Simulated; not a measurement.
Born–Oppenheimer molecular dynamics of HOSSi (4 atoms, charge -1, multiplicity 1). It starts at the highest image of a converged band. Of that band: Neighbouring images differ by up to 1.8 eV, so the band resolves the path poorly. A vibrational analysis at the climbing image gives one clearly imaginary mode, 1592i cm⁻¹: a first-order saddle point.

Level of theory: RKS r2SCAN-D4/STO-3G.

```
ensemble                      : NVE (velocity Verlet)
time step                     : 0.5 fs
steps asked                   : 200
starting velocities drawn for : 100 K
seed                          : 11279
```

Frames 1 fs apart, positions in Å, forces in eV/Å.

Velocities at 15.0 fs (Å/ps):

```
O 1.06 2.44 -1.42
Si -5.32 -5.12 2.83
S 2.87 -1.03 -0.63
H 39.87 137.03 -36.21
```

```xyz
4
Properties=species:S:1:pos:R:3:forces:R:3 time_fs=15.0 energy_less_start_eV=-1.222 T=4824
O 1.148 1.002 0.931 0.52 0.45 -0.80
Si 0.463 0.307 -0.382 -2.98 -1.84 2.15
S -0.560 -1.496 0.095 1.40 0.15 -0.70
H -0.926 0.885 -0.641 1.06 1.24 -0.65
4
Properties=species:S:1:pos:R:3:forces:R:3 time_fs=16.0 energy_less_start_eV=-1.471 T=5783
O 1.149 1.005 0.930 0.53 0.33 -0.95
Si 0.457 0.302 -0.379 -3.14 -1.38 2.33
S -0.557 -1.497 0.095 1.30 0.47 -0.85
H -0.880 1.027 -0.680 1.31 0.57 -0.53
4
Properties=species:S:1:pos:R:3:forces:R:3 time_fs=17.0 energy_less_start_eV=-1.648 T=6465
O 1.151 1.007 0.927 0.53 0.16 -1.07
Si 0.450 0.296 -0.375 -3.17 -0.71 2.42
S -0.554 -1.498 0.093 1.16 0.74 -0.96
H -0.823 1.175 -0.724 1.48 -0.19 -0.39
4
Properties=species:S:1:pos:R:3:forces:R:3 time_fs=18.0 energy_less_start_eV=-1.737 T=6810
O 1.153 1.010 0.924 0.50 -0.05 -1.17
Si 0.442 0.290 -0.370 -3.02 0.06 2.45
S -0.550 -1.499 0.092 0.99 0.93 -1.03
H -0.751 1.321 -0.772 1.53 -0.94 -0.25
4
Properties=species:S:1:pos:R:3:forces:R:3 time_fs=19.0 energy_less_start_eV=-1.747 T=6852
O 1.155 1.013 0.921 0.45 -0.26 -1.23
Si 0.433 0.284 -0.364 -2.69 0.83 2.43
S -0.546 -1.499 0.091 0.81 1.02 -1.07
H -0.664 1.458 -0.822 1.42 -1.59 -0.13
4
Properties=species:S:1:pos:R:3:forces:R:3 time_fs=20.0 energy_less_start_eV=-1.701 T=6676
O 1.157 1.016 0.917 0.39 -0.48 -1.26
Si 0.423 0.278 -0.358 -2.21 1.55 2.38
S -0.541 -1.499 0.089 0.63 1.03 -1.08
H -0.565 1.579 -0.874 1.20 -2.10 -0.04
4
Properties=species:S:1:pos:R:3:forces:R:3 time_fs=21.0 energy_less_start_eV=-1.626 T=6385
O 1.160 1.018 0.911 0.31 -0.67 -1.25
Si 0.413 0.273 -0.351 -1.65 2.17 2.30
S -0.537 -1.499 0.086 0.44 0.96 -1.07
H -0.453 1.681 -0.926 0.90 -2.45 0.01
4
Properties=species:S:1:pos:R:3:forces:R:3 time_fs=22.0 energy_less_start_eV=-1.544 T=6071
O 1.163 1.020 0.906 0.23 -0.84 -1.19
Si 0.401 0.268 -0.342 -1.05 2.69 2.20
S -0.532 -1.498 0.084 0.26 0.83 -1.04
H -0.333 1.760 -0.978 0.56 -2.67 0.03
4
Properties=species:S:1:pos:R:3:forces:R:3 time_fs=23.0 energy_less_start_eV=-1.475 T=5803
O 1.166 1.022 0.899 0.16 -0.98 -1.08
Si 0.390 0.265 -0.334 -0.45 3.11 2.07
S -0.527 -1.498 0.081 0.08 0.65 -1.01
H -0.208 1.812 -1.030 0.21 -2.79 0.03
4
Properties=species:S:1:pos:R:3:forces:R:3 time_fs=24.0 energy_less_start_eV=-1.429 T=5628
O 1.169 1.022 0.892 0.09 -1.06 -0.92
Si 0.378 0.262 -0.324 0.12 3.44 1.90
S -0.523 -1.497 0.078 -0.10 0.44 -0.98
H -0.081 1.839 -1.081 -0.11 -2.83 0.00
4
Properties=species:S:1:pos:R:3:forces:R:3 time_fs=25.0 energy_less_start_eV=-1.417 T=5580
O 1.172 1.023 0.884 0.03 -1.09 -0.71
Si 0.366 0.261 -0.314 0.64 3.68 1.69
S -0.518 -1.496 0.074 -0.26 0.22 -0.95
H 0.046 1.838 -1.132 -0.41 -2.81 -0.03
4
Properties=species:S:1:pos:R:3:forces:R:3 time_fs=26.0 energy_less_start_eV=-1.443 T=5683
O 1.175 1.022 0.876 0.00 -1.05 -0.45
Si 0.355 0.260 -0.303 1.08 3.82 1.43
S -0.513 -1.494 0.070 -0.40 -0.01 -0.92
H 0.168 1.810 -1.184 -0.67 -2.75 -0.06
```

Of the whole run (100 fs, mean temperature of the second half 5560 K): The conserved energy stayed within 1.1 meV per atom of its start (net change -0.34 meV per atom), so the integration is sound. The system heated up, since it started high on the potential surface and ran downhill. A run of 0.1 ps of so small a system gives no equilibrium averages. The orbitals stay closed-shell, which can raise the energy where a bond breaks towards radicals; this wasn't checked here. Limits of this set-up: minimal basis, an anion without diffuse functions, the dipole of an ion depends on the origin.

Run time: 7.2 min on 1 thread of Intel(R) Xeon(R) Processor @ 2.50GHz (Skylake/Cascade Lake), with other jobs on the host, peak memory 0.18 GiB.
